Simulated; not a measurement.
Compare A (`C=C=C(C)N`) with its isomer B (`C=C=CCN`).

Isolated molecules relaxed with PBE0-D4/def2-TZVP; ΔE leaves out vibrations. CCSD(T)/CBS adds triple-zeta CCSD(T) − MP2 to the extrapolated MP2 energy (def2 sets, frozen cores). Functionals use def2-TZVPP. B3LYP here is the variant with VWN-RPA as its local correlation; programs differ in this. One conformer a species, not always the lowest.

Task: Which isomer does CCSD(T)/CBS put lower? Give the gap. (Estimate.)

Result: Computed: A, by 4.9 kcal/mol.

Task: Give E(B) − E(A) in kcal/mol with LDA (SPW92), PBE-D4, B3LYP-D4, B2PLYP, CCSD/def2-TZVPP, BLYP-D4, CCSD(T)/def2-TZVPP. (An estimate is asked.)

Result: Computed: LDA (SPW92) 7.9, PBE-D4 6.8, B3LYP-D4 5.9, B2PLYP 5.5, CCSD/def2-TZVPP 4.5, BLYP-D4 6.3, CCSD(T)/def2-TZVPP 4.9. None reverses the order clearly.

Task: Does the order hold for the free energy at 298.15 K (harmonic terms from PBE0-D4)? (An estimate is asked.)

Result: The calculation gave: Yes: G(B) − G(A) = +5.1 kcal/mol, for one conformer each.

Largest T1 diagnostic: 0.012.

In def2-TZVPP, CCSD(T) changes the Hartree–Fock value by +1.3 kcal/mol (the triples alone add +0.4 kcal/mol) and MP2 changes it by +2.0 kcal/mol. At CCSD(T), def2-SVP lies +1.0 kcal/mol from the extrapolated value and def2-TZVPP +0.0 kcal/mol.

Wall-clock times of runs on species here (12 atoms): BLYP-D4/def2-TZVPP single point (2 runs), 1.2 to 1.6 s each; PBE0-D4/def2-TZVP vibrational analysis (2 runs), 93 s to 1.8 min each. They ran on 4 threads of Arm Neoverse V2 or Intel Xeon Platinum 8581C. The hosts were shared, so the times are rough. The program was a development build.
